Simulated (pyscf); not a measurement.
PySCF, gas phase, ωB97X-D3(BJ)/def2-SVP geometries. MP2 and CC: frozen core, UHF for open shells. ΔMP2 is the change of the MP2 total energy from the triple- to the quadruple-zeta basis.

Q: Estimate by transition-state theory the rate constant of HO–SiH₂• (SMILES O[SiH2]) + SiH₄ (SMILES [SiH4]) → HO–SiH₃ (SMILES O[SiH3]) + SiH₃• (SMILES [SiH3]) (doublet surface; H–Si broken, H–Si formed) at 600 K, with CCSD(T)/def2-TZVPP + ΔMP2(QZVPP) energies (ideal gas, 1 atm, RRHO with modes under 100 cm⁻¹ raised to 100, one conformer, R ln 2 for chiral ones without a mode under 150 cm⁻¹; no tunnelling).

A: The electronic barrier is 11.3 kcal/mol and the thermal terms add +14.4, so ΔG‡ = 25.7 kcal/mol. With k_BT/h = 1.25e+13 s⁻¹ and RT = 1.192 kcal/mol, and a volume of 8.18e-20 cm³ per molecule at 1 atm, k = 4.5e-16 cm³ molecule⁻¹ s⁻¹. Wigner's tunnelling factor for 1361i cm⁻¹ would be 1.44, likely too low at so high a frequency. A shift of 1 kcal/mol in the barrier changes k by a factor 2.3. One saddle was located; it need not be the lowest between these sides. The angle at the transferred H is 142°. The CCSD(T) − MP2 part came from the unnamed code, without density fitting, on the same reference.
